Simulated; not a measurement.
# Volume per atom (Å³) in related cells

A. HCO2 (Pbca), oxalic acid, H2C2O4
B. HCO2 (P2₁/c), oxalic acid, H2C2O4

Plane-wave PAW calculations with the program, its default PAW set. Each column's cells are at rest at that level. The structures are the rest points that the relaxations reached, not proven lowest. Larger cells are relaxed from a start prepared with the learned potential CHGNet, on a coarser mesh till forces fall under 0.03 eV/Å, which some starts already meet.

```tsv
cell	PBE+D3(BJ)	r2SCAN+D4 (own geometry)
A	9.86	9.19
B	9.91	9.16
```

With PBE+D3(BJ) the value of B slightly exceeds that of A. With r2SCAN+D4 (own geometry) the order is reversed, and B is slightly the denser. Both differences are under 1%, and A is the larger cell with the looser relaxation, so the order isn't firmly settled at either level.
